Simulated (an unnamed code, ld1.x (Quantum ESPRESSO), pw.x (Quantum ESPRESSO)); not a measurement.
# Equation-of-state test of one TM potential (astatine)

| Quantity | Value |
| --- | --- |
| Element | astatine (At) |
| Generator | ld1.x (Quantum ESPRESSO) 7.5 |
| Type | norm-conserving Troullier–Martins (Kleinman–Bylander form) |
| Functional | PBEsol |
| Relativity | scalar-relativistic |
| Frozen core | [Xe] 4f14 |
| Valence charge | 17 |
| Reference configuration | 5d10 6s2 6p4 (charge +1) |
| Partial waves | 6p (bound): rc 1.75 bohr; 5d (bound): rc 1.80 bohr; 6s (bound): rc 1.55 bohr |
| Local potential | the s channel |
| Core correction | none |

Atomic tests: cutoffs needed: 70 Ry and 120 Ry (the cutoffs (Ry, on a coarse ladder) from which the occupation-weighted sum of valence levels, in a spherical-Bessel basis at the reference potential, stays within 10 and 1 mRy of its value at 400 Ry); ghost test: no extra level below or beside the all-electron valence levels (p, d, s, f tested) (spherical-Bessel basis up to 400 Ry, 20 bohr box); largest excitation error: -185 meV (all-electron minus pseudo) for 5d9 6s2 6p6, out of 7 test configurations.

Crystal test: fcc At in pw.x 7.5, no spin, 11³ k-points, Fermi–Dirac smearing 0.01 Ry, cutoffs 145/580 Ry. The reference is all-electron LAPW (unnamed code) with the same functional, mesh and smearing; V0 and B0 come from Birch–Murnaghan fits to the pressures at five volumes. Errors are pseudo minus all-electron; Δ is the rms difference of the E(V) curves that follow from these fits, minima aligned, over ±6 % about the mean V0. Mesh and smearing are coarse, so the numbers serve the comparison and aren't converged zero-temperature values; the lattice is a test structure that the element need not adopt.

All-electron: a0 = 5.243 Å (V0 = 36.04 Å³/atom), B0 = 31.6 GPa.

Q: How far does the potential miss the all-electron equation of state?

A: mean pressure error (GPa): +0.47; a0 (Å): 5.268; a0 error (%): +0.47; B0 error (%): +0.3; Δ (meV/atom): 3.6.

```tsv
V (Å³/atom)	P all-electron (GPa)	P pseudo (GPa)
34.290	1.81	2.41
35.193	0.80	1.33
36.095	-0.05	0.41
36.997	-0.77	-0.37
37.900	-1.39	-1.04
```

Q: At the middle volume, how do free energy and pressure move when the wave cutoff is lowered (ecutrho kept at four times it)?

A:

| cutoff (Ry) | shift of F (meV/atom) | shift of P (GPa) |
| --- | --- | --- |
| 65 | +109.0 | -2.19 |
| 87 | +59.9 | -0.61 |
| 116 | +9.1 | -0.05 |

The run at the middle volume (56 k-points, 7 iterations) took about 73 s on one core of a shared host (Neoverse-V2, 32 threads, 247 GiB, load 12).
